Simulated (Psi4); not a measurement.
# [C3H3]− (SMILES C#C[CH2-]) at 4 levels

We compute a comparison of 4 runs (HF/def2-SVP, LC-wPBE-D3(BJ)/6-311++G(2d,2p), EOM-CCSD/DZ, CEPA(3)/jun-cc-pV(D+d)Z) of [C3H3]−. 

Program for the calculation: Psi4 1.11.

## (1) The structure to begin with

The species is [C3H3]− (6 atoms), typed as a singlet with charge -1. As SMILES, `C#C[CH2-]`. The coordinates come from a GFN2-xTB relaxation.

Bond lengths: C1–C2 1.255 Å, C2–C3 1.343 Å, C1–H4 1.091 Å, C3–H5 1.092 Å, C3–H6 1.091 Å. Angles: C1–C2–C3 164.4°, C2–C1–H4 129.2°, C2–C3–H5 122.3°, C2–C3–H6 122.4°, H5–C3–H6 115.2°.

## (2) Energy and gradient at HF/def2-SVP (run 1)

Input file c3h3.xyz:

```xyz
6
C3H3
C     -1.120160    -0.982420    -0.458390
C     -0.252910    -0.138410    -0.126320
C      0.818480     0.476380     0.400200
H     -2.013560    -0.849860    -1.070370
H      1.769820     0.549390    -0.130810
H      0.798330     0.944930     1.385710
```

Input file job.py:

```python
import psi4

psi4.set_memory(1600000000)
psi4.set_num_threads(1)
psi4.core.set_output_file('psi4.out', False)

with open('c3h3.xyz') as f:
    atoms = ''.join(f.readlines()[2:])
molecule = psi4.geometry('-1 1\n' + atoms + 'symmetry c1\nno_reorient\nno_com')

psi4.set_options({
    'reference': 'rhf',
    'puream': True,
    'e_convergence': 1e-09,
    'd_convergence': 1e-08,
    'scf_type': 'pk',
})

result, w = psi4.gradient("hf/def2-SVP", return_wfn=True)
psi4.oeprop(w, "DIPOLE", "MULLIKEN_CHARGES", "MAYER_INDICES", title="HF")
print('gradient / Eh bohr^-1')
print(result.np.round(6))
print(f'energy = {w.energy():.10f} Eh')
```

Launch:

```sh
python job.py
```

psi4.out:

```text
gradient() will perform analytic gradient computation.

   => Loading Basis Set <=

    Name: DEF2-SVP
    Role: ORBITAL
    Keyword: BASIS

         ---------------------------------------------------------
                                   SCF
                              RHF Reference
                        1 Threads,   1525 MiB Core
         ---------------------------------------------------------

  ==> Geometry <==

    Molecular point group: c1
    Full point group: C1

[... 95 lines left out ...]
   @RHF iter   5:  -115.12567091102648   -4.55054e-04   1.16913e-04 DIIS/ADIIS
[... 6 lines left out ...]
   @RHF iter  12:  -115.12584322899079   -1.83604e-11   1.60469e-08 DIIS
[... 36 lines left out ...]
    Two-Electron Energy =                  96.6449283587913754
[... 90 lines left out ...]
 Dipole Z            :          1.7182358           -1.7433290           -0.0250932
[... 27 lines left out ...]
                 6

    1     0.01773173278271
    2    -0.00356856190466
    3     0.97699106473995
    4     0.00036560813373
    5    -0.01761841165103
    6     0.00000000000000

  Atomic Valences:

 #  #
 Irrep: 1
      1:    3.402365821943565
      2:    3.974374178699175
      3:    3.623400410221284
      4:    0.963996928586789
      5:    0.973780922728757
      6:    0.973901432100700
```

On the terminal:

```text
gradient / Eh bohr^-1
[[ 0.025245  0.013108  0.013197]
 [-0.016575  0.010556 -0.013713]
 [-0.010385 -0.018764 -0.001221]
 [-0.003282 -0.005444 -0.000933]
 [ 0.002842  0.000255  0.00082 ]
 [ 0.002155  0.000288  0.001849]]
energy = -115.1258432290 Eh
```

Wall time 1.6 s (1 thread of Intel Xeon 6975P-C (Granite Rapids), shared host); peak memory 0.2 GiB.

## (3) A single-point energy at LC-wPBE-D3(BJ)/6-311++G(2d,2p) (density fitting) (run 2)

Input file input.dat:

```
memory 1600 mb

molecule {
  -1 1
  C     -1.120160    -0.982420    -0.458390
  C     -0.252910    -0.138410    -0.126320
  C      0.818480     0.476380     0.400200
  H     -2.013560    -0.849860    -1.070370
  H      1.769820     0.549390    -0.130810
  H      0.798330     0.944930     1.385710
}

set {
  basis                   6-311++G(2d,2p)
  reference               rks
  scf_type                mem_df
  scf_initial_accelerator ediis
}

energy_value, wavefunction = energy("lc-wpbe-d3(bj)", return_wfn=True)
```

Launch:

```sh
psi4 -n 1 input.dat output.dat
```

output.dat:

```text
Psi4 1.11 release

   => Loading Basis Set <=

    Name: 6-311++G(2D,2P)
    Role: ORBITAL
    Keyword: BASIS

   => WPBE-D3(BJ): Empirical Dispersion <=

        s6 =       1.000000
        s8 =       1.854100
        a1 =       0.391900
        a2 =       5.089700

         ---------------------------------------------------------
                                   SCF
                              RKS Reference
                        1 Threads,   1525 MiB Core
         ---------------------------------------------------------

[... 154 lines left out ...]
                           Total Energy        Delta E     RMS |[F,P]|
[... 5 lines left out ...]
   @DF-RKS iter   4:  -115.95827988013389   -1.65546e-03   3.30417e-04 DIIS/EDIIS
[... 4 lines left out ...]
   @DF-RKS iter   9:  -115.95917558480210   -5.98874e-07   8.94758e-07 DIIS
[... 37 lines left out ...]
    One-Electron Energy =                -265.4385207115925596
[... 4 lines left out ...]
    Total Energy =                       -115.9591755848020966
[... 13 lines left out ...]
 L = 1.  Multiply by 2.5417464519 to convert [e a0] to [Debye]
 Dipole X            :         -0.8149690            0.9592587            0.1442896
 Dipole Y            :         -0.4872775            1.1146956            0.6274181
 Dipole Z            :         -0.3930306            0.3191590           -0.0738716
 Magnitude           :                                                    0.6480201

 ------------------------------------------------------------------------------------

	total time  =          6 seconds =       0.10 minutes

    Psi4 run time: 0:00:05.60
```

It took 6.6 s on 1 thread of Intel Xeon 6975P-C (Granite Rapids), shared host; peak memory 0.71 GiB.

Run 3 isn't shown in full; the table further down has it.

## (4) The energy at CEPA(3)/jun-cc-pV(D+d)Z (Cholesky decomposition) (run 4)

Input file c3h3.sdf:

```

     RDKit          3D

  6  5  0  0  0  0  0  0  0  0999 V2000
   -1.1202   -0.9824   -0.4584 C   0  0  0  0  0  0  0  0  0  0  0  0
   -0.2529   -0.1384   -0.1263 C   0  0  0  0  0  0  0  0  0  0  0  0
    0.8185    0.4764    0.4002 C   0  0  0  0  0  0  0  0  0  0  0  0
   -2.0136   -0.8499   -1.0704 H   0  0  0  0  0  0  0  0  0  0  0  0
    1.7698    0.5494   -0.1308 H   0  0  0  0  0  0  0  0  0  0  0  0
    0.7983    0.9449    1.3857 H   0  0  0  0  0  0  0  0  0  0  0  0
  2  1  3  0
  3  2  1  0
  4  1  1  0
  5  3  1  0
  6  3  1  0
M  CHG  1   3  -1
M  END
$$$$
```

Input file job.py:

```python
import psi4
from rdkit import Chem

psi4.set_memory(1600000000)
psi4.set_num_threads(1)
psi4.set_output_file('psi4.out', False)

rd = Chem.SDMolSupplier('c3h3.sdf', removeHs=False, sanitize=False)[0]
xyz = rd.GetConformer().GetPositions()
atoms = '\n'.join(f'{a.GetSymbol()} {x:.4f} {y:.4f} {z:.4f}' for a, (x, y, z) in zip(rd.GetAtoms(), xyz))
molecule = psi4.geometry('-1 1\n' + atoms + '')

psi4.set_options(dict(scf_type='cd', freeze_core=True, damping_percentage=20, maxiter=50))

e = psi4.energy("cepa(3)/jun-cc-pV(D+d)Z")
print(f'total energy {e:.8f} hartree = {e * 27.211386:.5f} eV')
```

Launch:

```sh
python job.py
```

psi4.out:

```text
Psi4 1.11 release

   => Loading Basis Set <=

    Name: JUN-CC-PV(D+D)Z
    Role: ORBITAL
    Keyword: BASIS

         ---------------------------------------------------------
                                   SCF
                              RHF Reference
                        1 Threads,   1525 MiB Core
         ---------------------------------------------------------

  ==> Geometry <==

    Molecular point group: c1
    Full point group: C1

    Geometry (in Angstrom), charge = -1, multiplicity = 1:

[... 77 lines left out ...]
   @RHF iter SAD:  -114.20417860765824   -1.14204e+02   0.00000e+00
[... 14 lines left out ...]
   @RHF iter  15:  -115.23733143643753   -1.16921e-05   2.05812e-07 DIIS/DAMP=20%
[... 14 lines left out ...]
   @RHF iter  30:  -115.23733287235990    1.27007e-08   6.42455e-08 DIIS/DAMP=20%
[... 58 lines left out ...]
 Dipole X            :         -0.8476513            0.9591895            0.1115382
[... 124 lines left out ...]
      * MP2 total energy:                     -115.645459189497
[... 1 line left out ...]
        OS CEPA(3) correlation energy:          -0.337302996667
        SS CEPA(3) correlation energy:          -0.090143529286
        CEPA(3) correlation energy:             -0.427446525953
      * CEPA(3) total energy:                 -115.664779436076

  Total time for CEPA(3) iterations:       0.49 s (user)
                                        0.36 s (system)
                                           1 s (total)

  Time per iteration:                   0.03 s (user)
                                        0.02 s (system)
                                        0.06 s (total)

	total time  =          1 seconds =       0.02 minutes
```

On the terminal:

```text
total energy -115.66477944 hartree = -3147.39896 eV
```

Wall time 4.8 s (1 thread of Intel Xeon 6975P-C (Granite Rapids), shared host); peak memory 0.42 GiB.

## (5) Overview of the runs

```csv
run,level,task,integrals,integral approximation,energy (Eh),HOMO energy (eV),LUMO energy (eV),HOMO–LUMO gap (eV),wall time
1,HF/def2-SVP,gradient,pk,none,-115.125843,-0.98,10.91,11.89,1.6 s
2,"LC-wPBE-D3(BJ)/6-311++G(2d,2p) (density fitting)",energy,mem_df,program's default,-115.959176,-1.65,4.60,6.25,6.6 s
3,EOM-CCSD/DZ (Cartesian functions),excited,pk,none,-115.505653,-1.00,11.00,12.00,6 s
4,CEPA(3)/jun-cc-pV(D+d)Z (Cholesky decomposition),energy,cd,Cholesky,-115.664779,-1.45,5.35,6.80,4.8 s
```

## (6) Results

| quantity | value |
| --- | --- |
| run 4: total energy | -115.66478 Eh |
| run 4: HOMO energy (Hartree–Fock orbitals) | -1.45 eV |
| run 4: LUMO energy (Hartree–Fock orbitals) | 5.35 eV |
| run 4: HOMO–LUMO gap (Hartree–Fock orbitals) | 6.80 eV |
| run 4: correlation energy (3 core orbitals frozen) | -427.4 mEh |

**Reading.** All runs together took 19 s, the longest 6.6 s.
